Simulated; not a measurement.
**Nudged elastic band run: C₃H₅FO₂**

The input (input.yaml):

```yaml
crystal:
  periodic: [false, false, false]
  atoms:
    - { symbol: O, position_ang: [0.872361, -1.074183, -0.954483] }
    - { symbol: C, position_ang: [0.200727, -0.437505, 0.08784] }
    - { symbol: O, position_ang: [0.067904, -1.170325, 1.271147] }
    - { symbol: C, position_ang: [0.38524, 1.071195, 0.138211] }
    - { symbol: C, position_ang: [-0.962996, 0.465402, -0.232197] }
    - { symbol: F, position_ang: [-1.384181, 0.547903, -1.538308] }
    - { symbol: H, position_ang: [0.27666, -1.775595, -1.28606] }
    - { symbol: H, position_ang: [0.973162, -1.298441, 1.619363] }
    - { symbol: H, position_ang: [0.47321, 1.568653, 1.116905] }
    - { symbol: H, position_ang: [0.960367, 1.512722, -0.690889] }
    - { symbol: H, position_ang: [-1.797054, 0.533375, 0.488972] }
basis:
  gaussian: { orbitals: def2-SVP }
hamiltonian:
  xc: revpbe
neb:
  order_check: false
  images: 7
  f_tol: 0.03
  max_iterations: 60
  final_atoms:
    - { symbol: O, position_ang: [0.93065367, -1.18112124, -0.79653606] }
    - { symbol: C, position_ang: [0.3585015, -0.38399879, 0.20155491] }
    - { symbol: O, position_ang: [0.53881758, -0.87944751, 1.48589854] }
    - { symbol: C, position_ang: [0.39626362, 1.12552156, 0.0639462] }
    - { symbol: C, position_ang: [-0.90694981, 0.37001446, -0.15419863] }
    - { symbol: F, position_ang: [-1.37170239, 0.23397853, -1.45671278] }
    - { symbol: H, position_ang: [0.26198078, -1.25974245, -1.50596014] }
    - { symbol: H, position_ang: [0.2025164, -1.79805008, 1.4781923] }
    - { symbol: H, position_ang: [0.48518532, 1.75115949, 0.96649159] }
    - { symbol: H, position_ang: [0.89874916, 1.50452866, -0.83992412] }
    - { symbol: H, position_ang: [-1.72861582, 0.46035835, 0.5777492] }
  initial_path:
    images:
      - { positions_ang: [[0.872361, -1.074183, -0.954483], [0.200727, -0.437505, 0.08784], [0.067904, -1.170325, 1.271147], [0.38524, 1.071195, 0.138211], [-0.962996, 0.465402, -0.232197], [-1.384181, 0.547903, -1.538308], [0.27666, -1.775595, -1.28606], [0.973162, -1.298441, 1.619363], [0.47321, 1.568653, 1.116905], [0.960367, 1.512722, -0.690889], [-1.797054, 0.533375, 0.488972]] }
      - { positions_ang: [[0.89197341, -1.11695178, -0.90937665], [0.22721995, -0.42472507, 0.12055379], [0.15564528, -1.09020695, 1.33853913], [0.40086071, 1.08109251, 0.1052466], [-0.95411431, 0.44093322, -0.21192206], [-1.39380183, 0.4690066, -1.50875113], [0.30853329, -1.61914967, -1.36546578], [0.79186218, -1.43499612, 1.59494776], [0.48335682, 1.6114222, 1.07020618], [0.93345688, 1.50218923, -0.73309684], [-1.77959237, 0.52458684, 0.51962]] }
      - { positions_ang: [[0.91158582, -1.15972056, -0.8642703], [0.2537129, -0.41194514, 0.15326758], [0.24338655, -1.01008891, 1.40593127], [0.41648142, 1.09099002, 0.0722822], [-0.94523262, 0.41646443, -0.19164713], [-1.40342265, 0.3901102, -1.47919426], [0.34040658, -1.46270434, -1.44487155], [0.61056236, -1.57155124, 1.57053252], [0.49350364, 1.65419141, 1.02350736], [0.90654676, 1.49165646, -0.77530468], [-1.76213074, 0.51579868, 0.55026801]] }
      - { positions_ang: [[0.93119822, -1.20248934, -0.81916396], [0.28020585, -0.39916521, 0.18598137], [0.33112783, -0.92997086, 1.4733234], [0.43210212, 1.10088753, 0.0393178], [-0.93635093, 0.39199565, -0.17137219], [-1.41304348, 0.31121379, -1.44963739], [0.37227987, -1.30625902, -1.52427733], [0.42926254, -1.70810637, 1.54611728], [0.50365046, 1.69696061, 0.97680854], [0.87963664, 1.48112369, -0.81751252], [-1.74466911, 0.50701052, 0.58091601]] }
      - { positions_ang: [[0.95081063, -1.24525811, -0.77405761], [0.3066988, -0.38638528, 0.21869516], [0.4188691, -0.84985281, 1.54071554], [0.44772283, 1.11078504, 0.0063534], [-0.92746924, 0.36752687, -0.15109726], [-1.42266431, 0.23231739, -1.42008052], [0.40415315, -1.14981369, -1.6036831], [0.24796272, -1.84466149, 1.52170204], [0.51379727, 1.73972981, 0.93010972], [0.85272652, 1.47059091, -0.85972036], [-1.72720748, 0.49822237, 0.61156401]] }
      - { positions_ang: [[0.94577139, -1.22922389, -0.77967722], [0.31964947, -0.38578866, 0.2144101], [0.44885622, -0.85725149, 1.52701129], [0.43485803, 1.11446917, 0.0207516], [-0.92233939, 0.36814877, -0.1518726], [-1.40992383, 0.23273268, -1.42923859], [0.36861006, -1.17729588, -1.57925236], [0.23660114, -1.83300864, 1.51082461], [0.50664428, 1.74258723, 0.93920518], [0.86423218, 1.47907535, -0.8547713], [-1.72755956, 0.48875636, 0.60311031]] }
      - { positions_ang: [[0.94073215, -1.21318967, -0.78529683], [0.33260015, -0.38519204, 0.21012503], [0.47884334, -0.86465016, 1.51330704], [0.42199323, 1.1181533, 0.0351498], [-0.91720953, 0.36877067, -0.15264794], [-1.39718335, 0.23314796, -1.43839665], [0.33306697, -1.20477807, -1.55482162], [0.22523956, -1.82135578, 1.49994717], [0.4994913, 1.74544465, 0.94830065], [0.87573784, 1.48755979, -0.84982224], [-1.72791165, 0.47929036, 0.59465661]] }
      - { positions_ang: [[0.93569291, -1.19715546, -0.79091644], [0.34555082, -0.38459542, 0.20583997], [0.50883046, -0.87204884, 1.49960279], [0.40912843, 1.12183743, 0.049548], [-0.91207967, 0.36939257, -0.15342328], [-1.38444287, 0.23356325, -1.44755472], [0.29752387, -1.23226026, -1.53039088], [0.21387798, -1.80970293, 1.48906973], [0.49233831, 1.74830207, 0.95739612], [0.8872435, 1.49604423, -0.84487318], [-1.72826374, 0.46982436, 0.58620291]] }
      - { positions_ang: [[0.93065367, -1.18112124, -0.79653606], [0.3585015, -0.38399879, 0.20155491], [0.53881758, -0.87944751, 1.48589854], [0.39626362, 1.12552156, 0.0639462], [-0.90694981, 0.37001446, -0.15419863], [-1.37170239, 0.23397853, -1.45671278], [0.26198078, -1.25974245, -1.50596014], [0.2025164, -1.79805008, 1.4781923], [0.48518532, 1.75115949, 0.96649159], [0.89874916, 1.50452866, -0.83992412], [-1.72861582, 0.46035835, 0.5777492]] }
```

Launched with:

```bash
$ dft run input.yaml --threads 2 --pin off --max-ram 3072MiB --backend cpu --events-out ev --progress --plain --runs-dir out
```

Output, in part (warnings, iteration lines, the closing report on the highest movable image, with atoms numbered from 0):

```
NEB end point (image 0): max|allowed force component| = 1.284e-2 eV/Å (the criterion of neb.relax_end_points is 1.000e-2)
NEB end point (image 8): max|allowed force component| = 5.184e-3 eV/Å (the criterion of neb.relax_end_points is 1.000e-2)
NEB iter   1: max|band force component| = 3.403e1 eV/Å  barrier→ = 4.8255 eV  barrier← = 4.7777 eV  Δτ_max = 0.2000 Å  (261 SCF iters)
NEB iter   2: max|band force component| = 2.283e0 eV/Å  barrier→ = 0.3540 eV  barrier← = 0.3062 eV  Δτ_max = 0.1988 Å  (230 SCF iters)
NEB iter   3: max|band force component| = 9.269e-1 eV/Å  barrier→ = 0.2155 eV  barrier← = 0.1677 eV  Δτ_max = 0.1931 Å  (217 SCF iters)
NEB iter   4: max|band force component| = 8.119e-1 eV/Å  barrier→ = 0.1648 eV  barrier← = 0.1170 eV  Δτ_max = 0.0823 Å  (222 SCF iters)
NEB iter   5: max|band force component| = 3.510e-1 eV/Å  barrier→ = 0.1226 eV  barrier← = 0.0748 eV  CI = image 4  Δτ_max = 0.0631 Å  (210 SCF iters)
NEB iter   6: max|band force component| = 1.001e-1 eV/Å  barrier→ = 0.1239 eV  barrier← = 0.0761 eV  CI = image 4  Δτ_max = 0.0216 Å  (209 SCF iters)
NEB iter   7: max|band force component| = 7.080e-2 eV/Å  barrier→ = 0.1219 eV  barrier← = 0.0740 eV  CI = image 4  Δτ_max = 0.0181 Å  (214 SCF iters)
NEB iter   8: max|band force component| = 4.160e-2 eV/Å  barrier→ = 0.1214 eV  barrier← = 0.0735 eV  CI = image 4  Δτ_max = 0.0065 Å  (218 SCF iters)
NEB iter   9: max|band force component| = 2.047e-2 eV/Å  barrier→ = 0.1213 eV  barrier← = 0.0735 eV  CI = image 4  Δτ_max = 0.0000 Å  (562 SCF iters)
Total energy: -9991.34218335 eV, -367.1750528630 hartree
Atom 0 at     0.890649    -1.153556    -0.764209 Å, force    -0.012376    -0.008359    -0.002183 eV/Å
Atom 1 at     0.258255    -0.377465     0.208417 Å, force     0.012867     0.002779     0.016831 eV/Å
Atom 2 at     0.255672    -0.955669     1.487575 Å, force     0.000862    -0.005633    -0.021003 eV/Å
Atom 3 at     0.388763     1.133633     0.091817 Å, force    -0.004070     0.001953    -0.000449 eV/Å
Atom 4 at    -0.934594     0.444552    -0.211941 Å, force    -0.001334    -0.001543     0.000872 eV/Å
Atom 5 at    -1.345993     0.342215    -1.530590 Å, force     0.000437     0.001211     0.000398 eV/Å
Atom 6 at     0.191044    -1.487847    -1.360148 Å, force     0.005504     0.001185    -0.001188 eV/Å
Atom 7 at     0.728679    -1.801897     1.377428 Å, force    -0.002023     0.005373     0.006850 eV/Å
Atom 8 at     0.448584     1.740968     1.009174 Å, force    -0.002366     0.002343    -0.000183 eV/Å
Atom 9 at     0.966284     1.495395    -0.773504 Å, force     0.002573     0.000843    -0.000771 eV/Å
Atom 10 at    -1.781942     0.562871     0.486482 Å, force    -0.000073    -0.000152     0.000826 eV/Å
Dipole moment:    -0.034516    -0.156130     0.006153 e Å
```

The forces met the threshold. A vibrational analysis at the climbing image gives one clearly imaginary mode, 331i cm⁻¹: a first-order saddle point.

Final band (atoms are numbered from 1 in the order of the input):

| image | path coordinate (Å) | energy (eV) | dihedral O1–C2–O3–H8 (°) |
| --- | --- | --- | --- |
| 0 | 0.00 | 0.000 | 65 |
| 1 | 0.23 | 0.014 | 53 |
| 2 | 0.46 | 0.052 | 38 |
| 3 | 0.69 | 0.099 | 20 |
| 4 | 0.92 | 0.121 | 0 |
| 5 | 1.11 | 0.108 | -16 |
| 6 | 1.30 | 0.079 | -31 |
| 7 | 1.49 | 0.056 | -44 |
| 8 | 1.68 | 0.048 | -54 |

Time of the run: 2.3 min on 2 threads of Arm Neoverse V1, with other jobs on the host, peak memory 0.21 GiB.
